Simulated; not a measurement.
Molecule: CH2N, net charge 0, doublet state. It need not be the lowest isomer of its formula. 
Geometry from a B3LYP-D3(BJ)/def2-TZVP optimisation:
SMILES: C=[N]
```xyz
4

N      0.6782     0.2132     0.1933
C     -0.4611    -0.1449    -0.1314
H     -0.6437    -1.1146    -0.6137
H     -1.3376     0.4917     0.0492
```
Charge 0, spin multiplicity 2.

Basis-set convergence of Hartree-Fock and MP2 correlation energies (hartree) with the program. Valence correlation only, unless marked. UHF or UKS for open shells. No spin-orbit coupling. No relativistic terms.

The UHF reference is spin-contaminated (<S^2> 0.18 over the pure value in the largest basis). 

```tsv
basis	functions	E(HF)	E(corr, MP2)
def2-SVPD	56	-93.36269	-0.25881
def2-TZVPPD	108	-93.46975	-0.30959
def2-QZVPPD	192	-93.47363	-0.33087
```

Extrapolating the two largest sets (X = 3 and 4) as X^-3: E(corr) = (64·(-0.33087) - 27·(-0.30959))/37 = -0.3464 Eh, an estimate of the basis-set limit. The largest set recovers 95.5 % of it, the smallest 74.7 %.
